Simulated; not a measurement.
Molecule: sum formula H₃SiO₃ (charge 0, doublet). It need not be the lowest isomer of its formula. SMILES: O[Si](O)O
Geometry from a B3LYP-D3(BJ)/def2-TZVP optimisation:
```
Si
O 1 1.6473
H 2 0.9617 1 117.64
O 1 1.6473 2 108.19 3 59.50
H 4 0.9617 1 117.64 2 176.49
O 1 1.6473 2 108.19 3 176.49
H 6 0.9617 1 117.64 2 59.50
```
Charge 0, spin multiplicity 2.


Wanted: enthalpy of formation at 298 K (from the atomisation energy, B3LYP-D3(BJ)/def2-TZVP harmonic zero-point and thermal terms from the program, and the atoms' enthalpies of formation in the G2/97 table, which holds older values for B and Si; no spin-orbit terms, and no core term in the frozen-core levels), in kJ/mol. Cores are frozen in the correlated levels unless marked. UHF or UKS for open shells. No spin-orbit coupling. Non-relativistic. The coupled-cluster limit lacks core correlation, which all-electron functionals hold. Basis-set limits of correlation are two-point, X^-3; Hartree-Fock from the larger set. [CCSD(T)-MP2]/basis is that difference in the basis named.

| level | program | enthalpy of formation at 298 K (kJ/mol) |
|---|---|---|
| B3LYP-D4/def2-TZVPD | unnamed code + dftd4 | -763.8 |
| PBE0/6-31G* | unnamed code | -617.6 |

What does RI-MP2/CBS(aug-cc-pV(T+d)Z,aug-cc-pV(Q+d)Z)+[CCSD(T)-MP2]/aug-cc-pV(T+d)Z give?

-809.4 kJ/mol
